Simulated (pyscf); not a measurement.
`[NH3]` + `[NH]=[SiH2]` -> `[NH2][NH][SiH3]`, an addition across a multiple bond or ene-type step (singlet surface; H–N broken, N–N, H–Si formed). PySCF, gas phase, ωB97X-D3(BJ)/def2-SVP geometries. Correlated levels are frozen-core, on RHF or UHF. ΔMP2 is the change of the MP2 total energy from the triple- to the quadruple-zeta basis. Energies in eV from the separated reactants.

Small-basis levels: PySCF, no dispersion term, spherical d functions. AM1 to PM7: differences of heats of formation from MOPAC, which are fitted to 298 K values and so differ in kind from electronic energies by zero-point and thermal terms. GFN2-xTB: tblite. Cost: rough CPU time at the saddle relative to B3LYP/6-31G*, from one job on a shared machine.

```
level                             barrier  reaction energy        cost
--------------------------------  -------  ---------------  ----------
HF/6-31G*                            5.33            -0.84        0.09
SVWN5/6-31G*                         3.13            -1.07           1
B3LYP/LANL2DZ                        4.03            -0.69         0.8
B3LYP/6-311+G**                      4.06            -0.33           2
GFN2-xTB                             3.74            -0.26           –
PM3                                  3.71            -0.55           –
PM7                                  4.37            -0.54           –
CCSD(T)/def2-TZVPP + ΔMP2(QZVPP)     3.76            -0.31           –
```

Against the last row the barrier runs from -0.63 (SVWN5/6-31G*) to +1.57 eV (HF/6-31G*). CCSD(T)/def2-TZVPP + ΔMP2(QZVPP) has limits of its own. On the reactant side the descent ends in an adduct with a N–Si contact (not fully relaxed), 0.91 eV under the separated species and 5.19 eV under the saddle at ωB97X-D3(BJ)/def2-TZVP. At ωB97X-D3(BJ)/def2-TZVP the barrier from the zero used here is 4.27 eV. The same reactants have a lower exit, to H₂N–SiH₂–NH₂ (barrier -0.67 eV at ωB97M-D3(BJ)/def2-TZVP, against +4.25 eV here). HN=SiH₂ lies 0.79 eV over its isomer H₂N–SiH: [singlet] (electronic energy, ωB97M-D3(BJ)/def2-TZVP). H₂N–NH–SiH₃ lies 2.49 eV over its isomer H₂N–SiH₂–NH₂ (electronic energy, ωB97M-D3(BJ)/def2-TZVP). One saddle was located; it need not be the lowest between these sides. One closed-shell reference is unstable to symmetry breaking; treat the single-reference values with care. The CCSD(T) − MP2 part came from the unnamed code, without density fitting, on the same reference. The largest closed-shell T1 diagnostic is 0.056, which may signal static correlation.
